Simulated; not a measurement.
Pulling the pair apart

The pair of CO (SMILES [C-]#[O+], atoms 1–2) and CH$_{2}$O$_{2}$ (SMILES OC=O, atoms 3–7), both closed shells, in one local arrangement (a lower one may exist), relaxed at PBE0-D4/def2-TZVP:

```xyz
7
angstrom
C -0.5297 0.1387 -2.1233
O -0.0882 -0.0761 -3.1307
O -0.7724 0.3501 0.9834
C 0.4245 -0.1257 1.3134
O 1.2610 -0.4947 0.5402
H -0.8359 0.3405 0.0101
H 0.5407 -0.1329 2.4069
```

CH$_{2}$O$_{2}$ is shifted rigidly along the line between the mean atom positions of the two fragments (negative: closer). Counterpoise interaction energies in kcal/mol. Computed with an electronic-structure code (basis: def2-TZVPPD); correlated methods freeze the cores.

```json
{"shift (Å)": "-0.22", "PBE0-D4": "-2.97", "r2SCAN-D4": "-2.78", "wB97M-V": "-2.02"}
{"shift (Å)": "-0.11", "PBE0-D4": "-3.37", "r2SCAN-D4": "-3.16", "wB97M-V": "-2.62"}
{"shift (Å)": "0.00", "PBE0-D4": "-3.47", "r2SCAN-D4": "-3.27", "wB97M-V": "-2.88"}
{"shift (Å)": "0.11", "PBE0-D4": "-3.40", "r2SCAN-D4": "-3.20", "wB97M-V": "-2.92"}
{"shift (Å)": "0.26", "PBE0-D4": "-3.13", "r2SCAN-D4": "-2.95", "wB97M-V": "-2.76"}
{"shift (Å)": "0.54", "PBE0-D4": "-2.47", "r2SCAN-D4": "-2.31", "wB97M-V": "-2.21"}
{"shift (Å)": "1.08", "PBE0-D4": "-1.39", "r2SCAN-D4": "-1.28", "wB97M-V": "-1.24"}
{"shift (Å)": "2.16", "PBE0-D4": "-0.43", "r2SCAN-D4": "-0.42", "wB97M-V": "-0.41"}
```

(1) What does CCSD(T) give at these shifts? (To be estimated.)

The T1 diagnostic stays at or below 0.018.

Answers

(1) By the calculation: -1.71, -2.36, -2.67, -2.76, -2.66, -2.19, -1.27, -0.42 kcal/mol. For zero shift, CCSD(T) at an estimated basis limit (MP2 extrapolated from triple and quadruple zeta, plus CCSD(T) − MP2 in triple zeta) gives -2.93 kcal/mol. These are counterpoise interaction energies, counted from the two frozen fragments.

For scale, one of the runs: CCSD(T)/def2-TZVPPD, 228 basis functions, launched by `dft run in.yaml --threads 4 --pin off --events-out ev --progress --plain --max-ram 9574MiB`. The run took 100 s on 4 CPU threads of an AMD EPYC 7R43 (shared host), with 4.2 GiB of host memory at its peak.
